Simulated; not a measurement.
# How the c axis length of GeTe (R3m, No. 160, hexagonal cell of 6 atoms) moves with the method

No measured value is used here.

```json
[
 {"level (code)": "LDA", "value (Å)": "10.372"},
 {"level (code)": "PBE", "value (Å)": "10.921"},
 {"level (code)": "PBE-D3(BJ)", "value (Å)": "11.059"},
 {"level (code)": "r²SCAN", "value (Å)": "11.051"},
 {"level (code)": "HSE06", "value (Å)": "10.948"}
]
```

The relaxed cells keep the R3m symmetry, that of GeTe's ferroelectric low-temperature phase. PBE-D3(BJ): a distance lies near a switch of the dispersion term, which can move the cell. Cutoffs and k meshes differ between the levels. The program's density-functional and Hartree–Fock values are scalar-relativistic unless marked +SOC, with PAW data made under PBE.

The program is a quantum-chemistry and plane-wave code.
